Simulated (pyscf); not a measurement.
**Routes from NH₃ + H₂N–SiH₂–F**

Candidate steps break at most two bonds and form at most two. Each was searched with GFN2-xTB (tblite) first. PySCF, gas phase, ωB97X-D3(BJ)/def2-SVP geometries. Energies: ωB97M-D3(BJ)/def2-TZVP, kJ/mol, from the separated reactants, singlet surface; ΔG‡ with ideal gas, 1 atm, RRHO with modes under 100 cm⁻¹ raised to 100, one conformer, R ln 2 for chiral ones without a mode under 150 cm⁻¹.

```json
[
 {"products": "H₂N–SiH₂–NH₂ + HF", "type": "four-centre exchange", "ΔE‡": "119.2", "ΔE": "+97.9", "ΔG‡ 298 K": "159.6", "ΔG‡ 900 K": "250.6", "ν‡ (cm⁻¹)": "667i"},
 {"products": "H₂N–SiH(NH₂)–F + H₂", "type": "four-centre exchange", "ΔE‡": "142.1", "ΔE": "-53.3", "ΔG‡ 298 K": "180.0", "ΔG‡ 900 K": "270.7", "ν‡ (cm⁻¹)": "1436i"}
]
```

Row 1: On the reactant side the descent ends in an adduct with a N–Si contact, 52.0 kJ/mol over the separated species and 65.0 kJ/mol under the saddle at ωB97X-D3(BJ)/def2-TZVP. On the product side the descent ends in a bound adduct, 43.6 kJ/mol under the separated species and 65.5 kJ/mol under the saddle at ωB97X-D3(BJ)/def2-TZVP. 

Plain bond fissions and candidates not yet searched are not listed, and one of them may be faster. Each barrier is that of the saddle found; lower ones may exist.
